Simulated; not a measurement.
Input file:

```yaml
crystal:
  periodic: [false, false, false]
  atoms:
    - {symbol: C, position_ang: [0.002307, 0.140825, -0.648991]}
    - {symbol: Ge, position_ang: [0.001503, 0.394820, 1.105282]}
    - {symbol: Si, position_ang: [0.049472, 0.408983, -2.381473]}
    - {symbol: H, position_ang: [-0.053281, -0.944628, 1.925183]}
basis:
  gaussian: {orbitals: cc-pVDZ}
magnetization: {spin_polarized: false, initial_magnetization: 1}
correlation: {method: bccd_t, electrons: outside_noble_gas}
```

```sh
$ dft run in.yaml --threads 1 --pin off --events-out ev --progress --plain --max-ram 2393MiB
```

Output:

```
689 factors; integrals over basis functions are off by at most 1.2e-3 eV
mean field evaluation 1: about -65373.9288 eV, gradient 3.0e1 eV
mean field evaluation 2: about -65373.9563 eV, gradient 3.0e1 eV
mean field evaluation 4: about -65376.9417 eV, gradient 3.2e0 eV
mean field evaluation 8: about -65377.0392 eV, gradient 6.9e-1 eV
mean field evaluation 16: about -65377.1292 eV, gradient 8.4e-2 eV
mean field evaluation 32: about -65377.0482 eV, gradient 7.2e-1 eV
mean field evaluation 64: about -65376.5997 eV, gradient 3.7e0 eV
mean field evaluation 96: about -65377.1285 eV, gradient 1.6e-1 eV
mean field evaluation 128: about -65374.9244 eV, gradient 1.7e1 eV
mean field evaluation 160: about -65371.0868 eV, gradient 2.8e0 eV
...
cycle   7  -8.49214017 eV  change    8.4e-3 eV  update   2.8e-3
cycle   8  -8.49173278 eV  change    4.1e-4 eV  update   1.2e-3
cycle   9  -8.49185490 eV  change   -1.2e-4 eV  update   6.8e-4
cycle  10  -8.49179170 eV  change    6.3e-5 eV  update   3.9e-4
cycle  11  -8.49172568 eV  change    6.6e-5 eV  update   2.6e-4
cycle  12  -8.49183389 eV  change   -1.1e-4 eV  update   1.7e-4
cycle  13  -8.49178613 eV  change    4.8e-5 eV  update   8.2e-5
cycle  14  -8.49181979 eV  change   -3.4e-5 eV  update   3.5e-5
cycle  15  -8.49180280 eV  change    1.7e-5 eV  update   1.5e-5
cycle  16  -8.49180547 eV  change   -2.7e-6 eV  update   7.8e-6
perturbative correction -0.58667861 eV, -0.0215600413 hartree
Total energy: -65386.20789421 eV, -2402.8988197486 hartree
```

Ran on 1 thread of Intel Xeon, shared host: 2.1 min wall, 0.21 GiB peak host memory.
